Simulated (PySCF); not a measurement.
Molecule: `CN(C)C#N`, C3H6N2.

Geometry:
```json
{"atom": "C1", "x (Å)": "0.941", "y (Å)": "-0.883", "z (Å)": "0.245"}
{"atom": "N2", "x (Å)": "0.073", "y (Å)": "0.276", "z (Å)": "0.208"}
{"atom": "C3", "x (Å)": "-1.289", "y (Å)": "0.081", "z (Å)": "-0.244"}
{"atom": "C4", "x (Å)": "0.624", "y (Å)": "1.478", "z (Å)": "0.071"}
{"atom": "N5", "x (Å)": "1.102", "y (Å)": "2.536", "z (Å)": "-0.017"}
{"atom": "H6", "x (Å)": "1.900", "y (Å)": "-0.612", "z (Å)": "0.704"}
{"atom": "H7", "x (Å)": "0.474", "y (Å)": "-1.670", "z (Å)": "0.858"}
{"atom": "H8", "x (Å)": "1.135", "y (Å)": "-1.293", "z (Å)": "-0.764"}
{"atom": "H9", "x (Å)": "-1.857", "y (Å)": "1.011", "z (Å)": "-0.114"}
{"atom": "H10", "x (Å)": "-1.338", "y (Å)": "-0.218", "z (Å)": "-1.308"}
{"atom": "H11", "x (Å)": "-1.766", "y (Å)": "-0.705", "z (Å)": "0.361"}
```

Geometry PBE0-D3(BJ)/def2-SVP throughout; GIAO in PySCF, gas phase, one conformer, non-relativistic; equivalent atoms averaged; functional PBE0.

For orientation, 6-31G gives these shifts δ (against TMS, NH3 at the same level): C4 111.5, C1/C3 38.7, N5 216.9, N2 17.6, H6/H7/H8/H9/H10/H11 2.79 ppm.

A run gave: C4 115.5, C1/C3 38.3, N5 224.1, N2 27.8, H6/H7/H8/H9/H10/H11 2.72 ppm (shifts δ (against TMS, NH3 at the same level)).

Which basis set was used in that run?
A. pcSseg-0
B. STO-3G
C. 6-31G*
D. aug-cc-pVDZ

Answers

D. C4 tells them apart best: aug-cc-pVDZ gives 115.5, pcSseg-0 gives 130.3, 6-31G* gives 105.3, STO-3G gives 87.1 ppm.

Wall times with 11 atoms in the input: PBE0/STO-3G NMR shielding, 2.1 s; PBE0/pcSseg-0 NMR shielding, 2.9 s; PBE0/6-31G NMR shielding, 3.8 s; PBE0/6-31G* NMR shielding, 5.2 s; PBE0/aug-cc-pVDZ NMR shielding, 11 s. They ran on one thread (processor not recorded). This isn't a like-for-like benchmark.
